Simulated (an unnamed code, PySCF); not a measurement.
Species: sulfur hexafluoride, SF6, net charge 0, singlet state. SMILES: FS(F)(F)(F)(F)F
Geometry: optimised at B3LYP-D3(BJ)/def2-TZVP (unnamed code).


Property: enthalpy of formation at 298 K (from the atomisation energy, B3LYP-D3(BJ)/def2-TZVP harmonic zero-point and thermal terms from the unnamed code, and the atoms' enthalpies of formation in the G2/97 table; no spin-orbit terms, and no core term in the frozen-core levels), in kcal/mol. Cores are frozen in the correlated levels unless marked. UHF or UKS for open shells. Spin-orbit coupling is left out. Non-relativistic. The coupled-cluster limit lacks core correlation, which all-electron functionals hold. CBS marks a two-point X^-3 extrapolation of the correlation energy; Hartree-Fock from the larger set. The bracket is a focal-point correction in the basis named.

Measured: -291.7 kcal/mol (CRC Handbook, as tabulated in the package chemicals); it holds spin-orbit and relativistic effects, which these rows lack, and core correlation, which the frozen-core levels lack. This is an older compilation, not checked against later work.

```json
[
 {"level": "HF-D4/def2-TZVPD", "program": "PySCF + dftd4", "enthalpy of formation at 298 K (kcal/mol)": "-61.7", "error against measurement": "230.0"},
 {"level": "PBE0/6-31G*", "program": "unnamed code", "enthalpy of formation at 298 K (kcal/mol)": "-267.7", "error against measurement": "24.0"},
 {"level": "PBE0/def2-TZVPD", "program": "unnamed code", "enthalpy of formation at 298 K (kcal/mol)": "-284.1", "error against measurement": "7.6"},
 {"level": "BHLYP/def2-TZVPD", "program": "unnamed code", "enthalpy of formation at 298 K (kcal/mol)": "-224.2", "error against measurement": "67.5"},
 {"level": "TPSSh-D3(BJ)/def2-TZVPD", "program": "PySCF + dftd3", "enthalpy of formation at 298 K (kcal/mol)": "-282.8", "error against measurement": "8.9"},
 {"level": "LC-wPBE-D4/def2-TZVPD", "program": "unnamed code + dftd4", "enthalpy of formation at 298 K (kcal/mol)": "-299.0", "error against measurement": "-7.3"},
 {"level": "LC-wPBE/def2-TZVPD", "program": "unnamed code", "enthalpy of formation at 298 K (kcal/mol)": "-295.1", "error against measurement": "-3.4"},
 {"level": "B2GP-PLYP-D4/def2-TZVPD", "program": "unnamed code + dftd4", "enthalpy of formation at 298 K (kcal/mol)": "-277.5", "error against measurement": "14.2"},
 {"level": "PBE-QIDH/def2-TZVPD", "program": "unnamed code", "enthalpy of formation at 298 K (kcal/mol)": "-281.2", "error against measurement": "10.5"},
 {"level": "MP2/6-31G", "program": "unnamed code", "enthalpy of formation at 298 K (kcal/mol)": "31.9", "error against measurement": "323.6"},
 {"level": "MP2/6-31G*", "program": "unnamed code", "enthalpy of formation at 298 K (kcal/mol)": "-264.1", "error against measurement": "27.6"},
 {"level": "CCSD/6-31G", "program": "unnamed code", "enthalpy of formation at 298 K (kcal/mol)": "64.8", "error against measurement": "356.5"},
 {"level": "CCSD/aug-cc-pV(D+d)Z", "program": "unnamed code", "enthalpy of formation at 298 K (kcal/mol)": "-216.7", "error against measurement": "75.0"},
 {"level": "RI-MP2/CBS(cc-pV(T+d)Z,cc-pV(Q+d)Z)+[CCSD(T)-MP2]/cc-pV(D+d)Z", "program": "unnamed code", "enthalpy of formation at 298 K (kcal/mol)": "-302.3", "error against measurement": "-10.6"},
 {"level": "RI-MP2/CBS(cc-pV(T+d)Z,cc-pV(Q+d)Z)+[CCSD(T)-MP2]/cc-pV(T+d)Z", "program": "unnamed code", "enthalpy of formation at 298 K (kcal/mol)": "-295.9", "error against measurement": "-4.2"}
]
```
